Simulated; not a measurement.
Results of r²SCAN (plane waves, PAW) for Al₂CdS₄ (I-4, No. 82).

Numerical settings: plane-wave cutoff 500 eV, 10×10×10 k mesh, Fermi–Dirac smearing 0.05 eV, scalar-relativistic PAW data made under PBE.

Computed at the level's own relaxed cell.

Task: Predict the equilibrium volume per atom, equilibrium lattice constant a, c axis length and band gap.

Result: 
* **equilibrium volume per atom**: 22.74 Å³/atom
* **equilibrium lattice constant a**: 5.596 Å
* **c axis length**: 10.165 Å
* **band gap**: 3.37 eV (on the SCF k mesh)

Spin–orbit coupling is not included.

The computed numbers hold no vibrational or temperature effects.

The program is an electronic-structure code.
